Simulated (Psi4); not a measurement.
**One shape, several levels: doublet CH3AlO−**

We compute a comparison of 3 runs (UHF/STO-3G, UB3LYP/6-31G*, UHSE06/aug-cc-pVDZ) of doublet CH3AlO−. 

The calculation is run with Psi4 1.11.

1 further run of the same task is left out (set aside as unsound or not needed).

**1. The structure to begin with**

CH3AlO− has 6 atoms, charge -1, and is taken as a doublet. SMILES of the parent species: `[CH3][Al]=[O]`. The coordinates come from a PBE0-D4/def2-TZVP relaxation. That shape belongs to the parent species and isn't relaxed for this state.

Bond lengths: C1–Al2 1.935 Å, Al2–O3 1.596 Å, C1–H4 1.092 Å, C1–H5 1.092 Å, C1–H6 1.092 Å. Angles: C1–Al2–O3 180.0°, Al2–C1–H4 110.5°, Al2–C1–H5 110.5°, Al2–C1–H6 110.5°, H4–C1–H5 108.4°, H4–C1–H6 108.4°, H5–C1–H6 108.4°.

**2. A single-point energy at UHF/STO-3G (run 1)**

Input file input.inp:

```
memory 1.6 GB

molecule {
  -1 2
  C     -0.412500     0.498200    -0.315400
  Al     0.696700    -0.841400     0.532500
  O      1.611700    -1.946300     1.232100
  H      0.065200     1.479100    -0.263900
  H     -1.383600     0.560900     0.180800
  H     -0.577400     0.249400    -1.366100
  units angstrom
  symmetry c1
}

set globals {
  basis         STO-3G
  reference     uhf
  puream        true
  e_convergence 1e-09
  d_convergence 1e-08
  scf_type      pk
  maxiter       200
}

e, wfn = energy("scf", return_wfn=True)
oeprop(wfn, "MAYER_INDICES", "QUADRUPOLE", "LOWDIN_CHARGES")
```

The run is started by

```sh
psi4 input.inp input.out -n 1
```

input.out:

```text
[...]
  Running in c1 symmetry.
[...]
  Nuclear repulsion =   83.909553177892164
[...]
  Multiplicity = 2
[...]
  Nalpha       = 16
  Nbeta        = 15
[...]
    Number of basis functions: 22
[...]
   @UHF iter   1:  -351.34122890829155   -1.97849e+00   2.03661e-02 DIIS/ADIIS
[...]
   @UHF iter  20:  -351.60057713625537   -2.67164e-12   7.14314e-09 DIIS
[...]
   @S^2 Observed:                7.850989849E-01
[...]
    Orbital Energies [Eh]
    ---------------------
    Alpha Occupied:
       1A    -57.302482     2A    -19.584898     3A    -10.636573
       4A     -4.280750     5A     -2.497119     6A     -2.497119
       7A     -2.493303     8A     -0.717475     9A     -0.617007
      10A     -0.245736    11A     -0.245705    12A     -0.151087
      13A     -0.018086    14A      0.122211    15A      0.122211
      16A      0.314471
    Alpha Virtual:
      17A      0.685055    18A      0.685055    19A      1.004118
      20A      1.004373    21A      1.004447    22A      1.246113
[...]
  @UHF Final Energy:  -351.60057713625537
   => Energetics <=
    Nuclear Repulsion Energy =             83.9095531778921639
    One-Electron Energy =                -669.5759845888246673
    Two-Electron Energy =                 234.0658542746771786
    Total Energy =                       -351.6005771362553673
  UHF NO Occupations:
  HONO-2 :   14  A 1.9949608
  HONO-1 :   15  A 1.9929735
[...]
 Multipole Moments:
 ------------------------------------------------------------------------------------
     Multipole            Electronic (a.u.)      Nuclear  (a.u.)        Total (a.u.)
 ------------------------------------------------------------------------------------
 L = 1.  Multiply by 2.5417464519 to convert [e a0] to [Debye]
 Dipole X            :          3.3025535           -3.6445458           -0.3419923
 Dipole Y            :         -3.9871415            4.4012802            0.4141387
 Dipole Z            :          2.5252888           -2.7858595           -0.2605708
 Magnitude           :                                                    0.5969646
 L = 2.  Multiply by 1.3450342976 to convert [e a0^2] to [Debye ang]
 Quadrupole XX       :        -92.2293679           72.0849675          -20.1444005
 Quadrupole XY       :         86.0149736          -80.2816405            5.7333330
[...]
```

Run time: 1.2 s. Hardware: 1 thread of Intel Xeon 6975P-C (Granite Rapids), shared host; peak memory 0.18 GiB.

**3. Energy and forces at UB3LYP/6-31G(d) (Cartesian functions) (run 2)**

Input file ch3alo.json:

```json
{
  "schema_name": "qcschema_input",
  "schema_version": 1,
  "molecule": {
    "schema_name": "qcschema_molecule",
    "schema_version": 2,
    "symbols": ["C", "Al", "O", "H", "H", "H"],
    "geometry": [-0.77951203, 0.94146156, -0.59601962, 1.31657219, -1.59001556, 1.00627916, 3.0456716, -3.67797396, 2.32833156, 0.12321014, 2.79509391, -0.49869872, -2.61462507, 1.05994738, 0.34166248, -1.09112786, 0.4712977, -2.58155486],
    "molecular_charge": -1,
    "molecular_multiplicity": 2,
    "fix_symmetry": "c1",
    "fix_com": true,
    "fix_orientation": true
  },
  "driver": "gradient",
  "model": {
    "method": "b3lyp",
    "basis": "6-31G*"
  },
  "keywords": {
    "reference": "uks",
    "puream": false,
    "e_convergence": 1e-09,
    "d_convergence": 1e-08,
    "scf_type": "pk",
    "dft_radial_points": 99,
    "dft_spherical_points": 590,
    "maxiter": 200,
    "scf_properties": ["LOWDIN_CHARGES", "QUADRUPOLE", "MULLIKEN_CHARGES"]
  }
}
```

The run is started by

```sh
psi4 --qcschema ch3alo.json -n 1 --memory 1600MB
```

stdout:

```text
[...]
  Running in c1 symmetry.
[...]
  Nuclear repulsion =   83.909553097971084
[...]
  Multiplicity = 2
[...]
  Nalpha       = 16
  Nbeta        = 15
[...]
    Number of basis functions: 55
[...]
   @UKS iter   1:  -356.84882159600500   -9.80681e-02   2.18484e-02 ADIIS/DIIS
[...]
   @UKS iter  14:  -357.54581697204071   -1.93268e-12   6.06138e-09 DIIS
[...]
   @S^2 Observed:                7.594080588E-01
[...]
  @UKS Final Energy:  -357.54581697204071
   => Energetics <=
    Nuclear Repulsion Energy =             83.9095530979710844
    One-Electron Energy =                -667.8829297835409307
    Two-Electron Energy =                 253.9055657570382323
    DFT Exchange-Correlation Energy =     -27.4780060435090903
    Empirical Dispersion Energy =           0.0000000000000000
    VV10 Nonlocal Energy =                  0.0000000000000000
    Total Energy =                       -357.5458169720407113
[...]
 Multipole Moments:
 ------------------------------------------------------------------------------------
     Multipole            Electronic (a.u.)      Nuclear  (a.u.)        Total (a.u.)
 ------------------------------------------------------------------------------------
 L = 1.  Multiply by 2.5417464519 to convert [e a0] to [Debye]
 Dipole X            :        -35.3028888           33.2211963           -2.0816925
 Dipole Y            :         42.6331508          -40.1188856            2.5142652
 Dipole Z            :        -26.9845804           25.3935727           -1.5910076
 Magnitude           :                                                    3.6312916
 L = 2.  Multiply by 1.3450342976 to convert [e a0^2] to [Debye ang]
 Quadrupole XX       :       -138.0323267          108.4304733          -29.6018534
 Quadrupole XY       :        132.1395131         -124.1735310            7.9659821
[...]
  -Total Gradient:
     Atom            X                  Y                   Z
    ------   -----------------  -----------------  -----------------
       1        0.010789828170    -0.012976476198     0.008192864984
       2        0.006369601066    -0.007672142202     0.004889195731
       3       -0.021382435373     0.025811888227    -0.016356674315
       4       -0.003384182506    -0.006660354812    -0.000417824969
       5        0.006567650625    -0.000322443860    -0.003470352007
       6        0.001040220375     0.001818842438     0.007163152810
[...]
```

The result, in JSON:

```text
{
 "driver": "gradient",
 "model": {
  "method": "b3lyp",
  "basis": "6-31G*"
 },
 "success": true,
 "return_result": [0.010789828170172003, -0.012976476197851944, 0.008192864983826681, 0.006369601066108996, -0.007672142201848711, 0.0048891957312193965, -0.021382435372681127, 0.02581188822739966, -0.01635667431472225, -0.0033841825059939407, -0.006660354811577257, -0.000417824969188324, 0.006567650625347338, -0.0003224438597617457, -0.0034703520072171534, 0.0010402203751059755, 0.001818842438085444, 0.0071631528102892306],
 "properties": {
  "calcinfo_nbasis": 55,
  "calcinfo_nmo": 55,
  "calcinfo_nalpha": 16,
  "calcinfo_nbeta": 15,
  "calcinfo_natom": 6,
  "nuclear_repulsion_energy": 83.90955309797108,
  "return_energy": -357.5458169720407,
  "return_gradient": [0.010789828170172003, -0.012976476197851944, 0.008192864983826681, 0.006369601066108996, -0.007672142201848711, 0.0048891957312193965, -0.021382435372681127, 0.02581188822739966, -0.01635667431472225, -0.0033841825059939407, -0.006660354811577257, -0.000417824969188324, 0.006567650625347338, -0.0003224438597617457, -0.0034703520072171534, 0.0010402203751059755, 0.001818842438085444, 0.0071631528102892306],
  "scf_one_electron_energy": -667.8829297835409,
  "scf_two_electron_energy": 253.90556575703823,
  "scf_xc_energy": -27.47800604350909,
  "scf_dipole_moment": [-2.0816925149488767, 2.5142651700779908, -1.5910076477749122],
  "scf_total_energy": -357.5458169720407,
  "scf_total_gradient": [0.010789828170172003, -0.012976476197851944, 0.008192864983826681, 0.006369601066108996, -0.007672142201848711, 0.0048891957312193965, -0.021382435372681127, 0.02581188822739966, -0.01635667431472225, -0.0033841825059939407, -0.006660354811577257, -0.000417824969188324, 0.006567650625347338, -0.0003224438597617457, -0.0034703520072171534, 0.0010402203751059755, 0.001818842438085444, 0.0071631528102892306],
  "scf_iterations": 14
 }
}
```

It took 12 s on 1 thread of Intel Xeon 6975P-C (Granite Rapids), shared host; peak memory 0.68 GiB.

**4. Energy and gradient at UHSE06/aug-cc-pVDZ (run 3)**

Edit ch3alo.json of step 3 so:

```diff
@@ -10,5 +10,3 @@
     "molecular_multiplicity": 2,
-    "fix_symmetry": "c1",
-    "fix_com": true,
-    "fix_orientation": true
+    "fix_symmetry": "c1"
   },
@@ -16,4 +14,4 @@
   "model": {
-    "method": "b3lyp",
-    "basis": "6-31G*"
+    "method": "hse06",
+    "basis": "aug-cc-pVDZ"
   },
@@ -21,3 +19,3 @@
     "reference": "uks",
-    "puream": false,
+    "puream": true,
     "e_convergence": 1e-09,
@@ -27,4 +25,3 @@
     "dft_spherical_points": 590,
-    "maxiter": 200,
-    "scf_properties": ["LOWDIN_CHARGES", "QUADRUPOLE", "MULLIKEN_CHARGES"]
+    "maxiter": 200
   }
```

The run is started by

```sh
psi4 --qcschema ch3alo.json -n 1 --memory 1600MB
```

stdout:

```text
[...]
  Running in c1 symmetry.
[...]
  Nuclear repulsion =   83.909553097971084
[...]
  Multiplicity = 2
[...]
  Nalpha       = 16
  Nbeta        = 15
[...]
    Number of basis functions: 100
[...]
   @UKS iter   1:  -356.51782995456426   -3.05981e-02   1.28271e-02 DIIS/ADIIS
[...]
   @UKS iter  16:  -357.35830563139251   -8.52651e-12   4.45274e-09 DIIS
[...]
   @S^2 Observed:                7.541004473E-01
[...]
  @UKS Final Energy:  -357.35830563139251
   => Energetics <=
    Nuclear Repulsion Energy =             83.9095530979710844
    One-Electron Energy =                -666.0854601627315787
    Two-Electron Energy =                 250.8099234585542092
    DFT Exchange-Correlation Energy =     -25.9923220251861977
    Empirical Dispersion Energy =           0.0000000000000000
    VV10 Nonlocal Energy =                  0.0000000000000000
    Total Energy =                       -357.3583056313925113
[...]
 Multipole Moments:
 ------------------------------------------------------------------------------------
     Multipole            Electronic (a.u.)      Nuclear  (a.u.)        Total (a.u.)
 ------------------------------------------------------------------------------------
 L = 1.  Multiply by 2.5417464519 to convert [e a0] to [Debye]
 Dipole X            :          3.4782540           -3.6445458           -0.1662917
 Dipole Y            :         -4.1998971            4.4012802            0.2013831
 Dipole Z            :          2.6591688           -2.7858595           -0.1266907
 Magnitude           :                                                    0.2902734
[...]
  -Total Gradient:
     Atom            X                  Y                   Z
    ------   -----------------  -----------------  -----------------
       1        0.004320010180    -0.005157688251     0.003249970746
       2        0.013895925804    -0.016769395901     0.010636651557
       3       -0.022271300701     0.026889008292    -0.017033402388
       4       -0.004281115620    -0.007446600162    -0.000727468475
       5        0.007408077316    -0.000007032308    -0.004311545388
       6        0.000916058565     0.002506815066     0.008176320774
[...]
```

The result, in JSON:

```text
{
 "driver": "gradient",
 "model": {
  "method": "hse06",
  "basis": "aug-cc-pVDZ"
 },
 "success": true,
 "return_result": [0.004320010180014031, -0.005157688250677701, 0.0032499707458569713, 0.013895925804234724, -0.016769395901214894, 0.010636651556963337, -0.02227130070056386, 0.026889008292427234, -0.017033402387766277, -0.004281115619784406, -0.007446600162331479, -0.0007274684745771356, 0.007408077315795403, -7.032307880704136e-06, -0.004311545387835729, 0.0009160585648187412, 0.0025068150659391004, 0.008176320773542647],
 "properties": {
  "calcinfo_nbasis": 100,
  "calcinfo_nmo": 100,
  "calcinfo_nalpha": 16,
  "calcinfo_nbeta": 15,
  "calcinfo_natom": 6,
  "nuclear_repulsion_energy": 83.90955309797108,
  "return_energy": -357.3583056313925,
  "return_gradient": [0.004320010180014031, -0.005157688250677701, 0.0032499707458569713, 0.013895925804234724, -0.016769395901214894, 0.010636651556963337, -0.02227130070056386, 0.026889008292427234, -0.017033402387766277, -0.004281115619784406, -0.007446600162331479, -0.0007274684745771356, 0.007408077315795403, -7.032307880704136e-06, -0.004311545387835729, 0.0009160585648187412, 0.0025068150659391004, 0.008176320773542647],
  "scf_one_electron_energy": -666.0854601627316,
  "scf_two_electron_energy": 250.8099234585542,
  "scf_xc_energy": -25.992322025186198,
  "scf_dipole_moment": [-0.16629174920489298, 0.2013830784586137, -0.12669073904565353],
  "scf_total_energy": -357.3583056313925,
  "scf_total_gradient": [0.004320010180014031, -0.005157688250677701, 0.0032499707458569713, 0.013895925804234724, -0.016769395901214894, 0.010636651556963337, -0.02227130070056386, 0.026889008292427234, -0.017033402387766277, -0.004281115619784406, -0.007446600162331479, -0.0007274684745771356, 0.007408077315795403, -7.032307880704136e-06, -0.004311545387835729, 0.0009160585648187412, 0.0025068150659391004, 0.008176320773542647],
  "scf_iterations": 16
 }
}
```

It took 58 s on 1 thread of Intel Xeon 6975P-C (Granite Rapids), shared host; peak memory 0.9 GiB.

**5. All runs side by side**

| run | level | task | Cartesian functions | energy (Eh) | HOMO energy (eV) | LUMO energy (eV) | ⟨S²⟩ | wall time |
| --- | --- | --- | --- | --- | --- | --- | --- | --- |
| 1 | UHF/STO-3G | energy | no | -351.600577 | 8.56 | 18.64 | 0.785 | 1.2 s |
| 2 | UB3LYP/6-31G* (Cartesian functions) | gradient | yes | -357.545817 | 2.42 | 4.19 | 0.759 | 12 s |
| 3 | UHSE06/aug-cc-pVDZ | gradient | no | -357.358306 | 1.19 | 2.02 | 0.754 | 58 s |

**6. Outcome**

| quantity | value |
| --- | --- |
| run 3: total energy | -357.35831 Eh |
| run 3: HOMO energy (highest over α and β) | 1.19 eV |
| run 3: LUMO energy (lowest over α and β) | 2.02 eV |
| run 3: ⟨S²⟩ | 0.754 |
| run 3: largest force on an atom | 1.998 eV/Å |

Totals of different functionals can't be ranked against each other. In runs 1, 2, 3 the HOMO lies above zero, so the outermost electron may be held by the basis alone. In run 1 the basis is minimal, so the values are rough. All runs together took 71 s, the longest 58 s.
